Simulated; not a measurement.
Spectroscopic constants of NaCl, closed-shell singlet (the spin of the measured ground state).

D_e counts from the fitted minimum to each atom's lowest state at the same level, without counterpoise. The singlet is restricted.

Correlated levels freeze the inner cores; with def2 sets outer-core shells near the valence are correlated too.

Codes used: the program. Each number belongs to the level named beside it.

The comparison value is 409.6 kJ/mol (measured D0 [from 0 K enthalpies of formation in NIST CCCBDB] plus the zero-point energy at CCSD(T)/def2-QZVPP; spin–orbit terms not removed).

Q: Order these levels by the size of their error in the bond energy D_e, smallest first: BHLYP/def2-TZVPP, PBE0/def2-TZVPP, r2SCAN/def2-TZVPP, SVWN5/def2-TZVPP, B3LYP/def2-TZVPP. Give each level's value less the comparison value.

A: r2SCAN/def2-TZVPP (-5.2 kJ/mol), PBE0/def2-TZVPP (-20.6 kJ/mol), SVWN5/def2-TZVPP (22.7 kJ/mol), B3LYP/def2-TZVPP (-24.2 kJ/mol), BHLYP/def2-TZVPP (-31.3 kJ/mol)
